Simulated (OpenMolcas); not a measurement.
# P2H4 (diphosphine), step by step

We compute a single-point energy (HF/ANO-XS-VDZP), then a single-point energy (CASSCF(2,2)/ANO-XS-VDZP), then the energy (CASPT2(2,2)/ANO-XS-VDZP) of P2H4 (diphosphine). 

Program for the calculation: OpenMolcas 26.06.

### 1 The system as given

The species is P2H4 (6 atoms), meant as a singlet with charge 0. As SMILES, `PP`. The coordinates come from a PBE0-D4/def2-TZVP relaxation. This is one conformer, not always the lowest.

Bond lengths: P1–P2 2.227 Å, P1–H3 1.422 Å, P1–H4 1.422 Å, P2–H5 1.422 Å, P2–H6 1.422 Å. Angles: P1–P2–H5 93.6°, P1–P2–H6 93.6°, P2–P1–H3 93.6°, P2–P1–H4 93.6°, H5–P2–H6 92.0°, H3–P1–H4 92.0°.

### 2 A single-point energy at HF/ANO-XS-VDZP (DKH2, RICD fitting) (run 1)

Contents of step1.inp:

```
* H4P2 Hartree-Fock
>>> EXPORT MOLCAS_PRINT=2

&gateway
 coord
 6
 bohr
 P      0.68993901    -1.98194476    -0.15552446
 P     -0.69012798     1.98251168     0.14758761
 H     -0.93919388    -2.87540727     1.78579119
 H     -1.08111232    -2.63219952    -2.06906113
 H      0.95015430     2.88107645    -1.78182276
 H      1.07034088     2.62596342     2.07302956
 basis = ANO-XS-VDZP
 group = NoSym
 ricd

&seward
 relativistic = R02E00

&scf
 prorbitals = 1 1
```

Launch:

```sh
$ export MOLCAS_MEM=1860
$ pymolcas step1.inp > step1.log
```

What it wrote:

```text
--- Start Module: gateway ---
[...]
--- Stop Module: gateway /rc=_RC_ALL_IS_WELL_ ---
--- Start Module: seward ---
[...]
      Basis functions           56
--- Stop Module: seward /rc=_RC_ALL_IS_WELL_ ---
--- Start Module: scf ---
[...]
       Convergence after   9 Iterations
[...]
::    Total SCF energy                               -685.3860310881
[...]
      Total spin, S                                     0.0000000000
[...]
      Total electronic charge=   34.000000
      Total            charge=   -0.000000
[...]
      Dipole Moment (debye):
      Origin of the operator (angstrom)=   -0.0000    0.0001   -0.0019
                   X=  2.0242E-04               Y= -1.2711E-04               Z=  3.4243E-03           Total=  3.4326E-03
      Quadrupole Moment (debye*angstrom):
[...]
--- Stop Module: scf /rc=_RC_ALL_IS_WELL_ ---
[...]
```

It took 2.6 s on 1 thread of Intel Xeon Platinum 8259CL at 2.50GHz (Skylake/Cascade Lake), shared host; peak memory 0.079 GiB.

### 3 A single-point energy at CASSCF(2,2)/ANO-XS-VDZP (DKH2, RICD fitting) (run 2)

Contents of step2.input:

```
>>> EXPORT MOLCAS_PRINT=2
&GATEWAY
Coord
6
bohr
P      0.68993901    -1.98194476    -0.15552446
P     -0.69012798     1.98251168     0.14758761
H     -0.93919388    -2.87540727     1.78579119
H     -1.08111232    -2.63219952    -2.06906113
H      0.95015430     2.88107645    -1.78182276
H      1.07034088     2.62596342     2.07302956
Basis=ANO-XS-VDZP
Group=NoSym
RICD
&SEWARD
Relativistic=R02E00
&RASSCF
FileOrb=$CurrDir/step1.ScfOrb
Spin=1
Nactel=2 0 0
Inactive=16
Ras2=2
OrbListing=Nothing
```

Launch:

```sh
$ export MOLCAS_MEM=1860
$ pymolcas step2.input > step2.log
```

What it wrote:

```text
--- Start Module: gateway ---
[...]
--- Stop Module: gateway /rc=_RC_ALL_IS_WELL_ ---
--- Start Module: seward ---
[...]
      Basis functions           56
--- Stop Module: seward /rc=_RC_ALL_IS_WELL_ ---
--- Start Module: rasscf ---
[...]
      Number of active orbitals                  2
[...]
      Spin quantum number                      0.0
[...]
      Active orbitals                            2
[...]
      Number of CSFs                             3
[...]
      Number of root(s) required                 1
[...]
      Convergence after 21 iterations
[...]
      printout of CI-coefficients larger than  0.05 for root  1
      energy=    -685.397186
      conf/sym  11     Coeff  Weight
             1  20   0.99406 0.98816
             3  02  -0.10881 0.01184
      Natural orbitals and occupation numbers for root  1
      sym 1:   1.976322   0.023678
      ************************************************************************************************************************
      *                                                    Final results                                                     *
[...]
::    RASSCF root number  1 Total energy:   -685.39718559
[...]
      Total electronic charge=   34.000000
      Total            charge=   -0.000000
[...]
      Dipole Moment (debye):
      Origin of the operator (angstrom)=   -0.0000    0.0001   -0.0019
                   X=  2.0337E-04               Y= -1.2789E-04               Z=  3.4057E-03           Total=  3.4142E-03
      Quadrupole Moment (debye*angstrom):
[...]
--- Stop Module: rasscf /rc=_RC_ALL_IS_WELL_ ---
[...]
```

Run time: 3.9 s. Hardware: 1 thread of Intel Xeon Platinum 8259CL at 2.50GHz (Skylake/Cascade Lake), shared host; peak memory 0.081 GiB.

### 4 A single-point energy at CASPT2(2,2)/ANO-XS-VDZP (DKH2, RICD fitting, ipea shift 0.25 Eh, pt2 variant SS) (run 3)

Contents of step3.inp:

```
* H4P2 CASPT2
>>> EXPORT MOLCAS_PRINT=2

&GATEWAY
 Coord
 6
 bohr
 P      0.68993901    -1.98194476    -0.15552446
 P     -0.69012798     1.98251168     0.14758761
 H     -0.93919388    -2.87540727     1.78579119
 H     -1.08111232    -2.63219952    -2.06906113
 H      0.95015430     2.88107645    -1.78182276
 H      1.07034088     2.62596342     2.07302956
 Basis
 ANO-XS-VDZP
 Group
 NoSym
 RICD

&SEWARD
 Relativistic
 R02E00

&RASSCF
 FileOrb
 $CurrDir/step2.RasOrb
 Spin
 1
 Nactel
 2 0 0
 Inactive
 16
 Ras2
 2
 OrbListing
 Nothing

&CASPT2
 Imaginary
 0.2
```

Launch:

```sh
$ export MOLCAS_MEM=1860
$ pymolcas step3.inp > step3.log
```

What it wrote:

```text
--- Start Module: gateway ---
[...]
--- Stop Module: gateway /rc=_RC_ALL_IS_WELL_ ---
[...]
      Basis functions           56
[...]
--- Start Module: rasscf ---
[...]
      Number of active orbitals                  2
[...]
      Spin quantum number                      0.0
[...]
      Active orbitals                            2
[...]
      Number of CSFs                             3
[...]
      Number of root(s) required                 1
[...]
      Convergence after  4 iterations
[...]
      printout of CI-coefficients larger than  0.05 for root  1
      energy=    -685.397186
      conf/sym  11     Coeff  Weight
             1  20   0.99406 0.98816
             3  02  -0.10881 0.01184
      Natural orbitals and occupation numbers for root  1
      sym 1:   1.976322   0.023678
      ************************************************************************************************************************
      *                                                    Final results                                                     *
[...]
::    RASSCF root number  1 Total energy:   -685.39718559
[...]
      Total electronic charge=   34.000000
      Total            charge=   -0.000000
[...]
      Dipole Moment (debye):
      Origin of the operator (angstrom)=   -0.0000    0.0001   -0.0019
                   X=  2.0336E-04               Y= -1.2807E-04               Z=  3.4058E-03           Total=  3.4142E-03
      Quadrupole Moment (debye*angstrom):
[...]
--- Stop Module: rasscf /rc=_RC_ALL_IS_WELL_ ---
[...]
--- Start Module: caspt2 ---
[...]
      E2 (Variational):          -0.2330442771
      Total energy:            -685.6302298632
[...]
      Reference weight:           0.90643
[...]
::    CASPT2 Root  1     Total energy:   -685.63022986
[...]
--- Stop Module: caspt2 /rc=_RC_ALL_IS_WELL_ ---
[...]
```

Run time: 3.3 s. Hardware: 1 thread of Intel Xeon Platinum 8259CL at 2.50GHz (Skylake/Cascade Lake), shared host; peak memory 0.081 GiB.

### 5 Summary of results

```
                                                      quantity          value
                           run 1, HF/ANO-XS-VDZP: total energy  -685.38603 Eh
                          run 1, HF/ANO-XS-VDZP: dipole moment         0.00 D
                            run 1, HF/ANO-XS-VDZP: HOMO energy       -9.26 eV
                            run 1, HF/ANO-XS-VDZP: LUMO energy        3.84 eV
                          run 1, HF/ANO-XS-VDZP: HOMO–LUMO gap       13.10 eV
                  run 2, CASSCF(2,2)/ANO-XS-VDZP: total energy  -685.39719 Eh
run 2, CASSCF(2,2)/ANO-XS-VDZP: dipole moment (CASSCF density)         0.00 D
                  run 3, CASPT2(2,2)/ANO-XS-VDZP: total energy  -685.63023 Eh
run 3, CASPT2(2,2)/ANO-XS-VDZP: dipole moment (CASSCF density)         0.00 D
```
